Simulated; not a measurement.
For 1T (CdI2-type) TaS₂ (undistorted form, which takes a superstructure on cooling), RPBE (PAW) gives:

```
Property               Value
-------------------  -------
lattice constant a   3.409 Å
lattice parameter c  7.877 Å
```

Task: What does PBE0 (plane waves, PAW) give for the same quantities?

Result: 
- lattice constant a: 3.355 Å (falls by 1.6 %)
- lattice parameter c: 6.537 Å (decreases by 17 %)

Changes are worked out from the printed values.

Unless a cell is named, each level is at its own relaxed cell (RPBE 26.43, PBE0 21.24 Å³/atom).

Levels without +SOC leave out spin–orbit coupling, which shifts energies and cells of such heavy elements.

Caveats: for a layered or molecular solid the relaxed cell lies over 5 % above the published volume, where the minimum can be shallow (RPBE, PBE0); the cell comes from a level without a dispersion term, which matters for the spacing of layers, chains or molecules (RPBE, PBE0). The program's density-functional and Hartree–Fock values are scalar-relativistic unless marked +SOC, with PAW data made under PBE.

The program is an electronic-structure code.
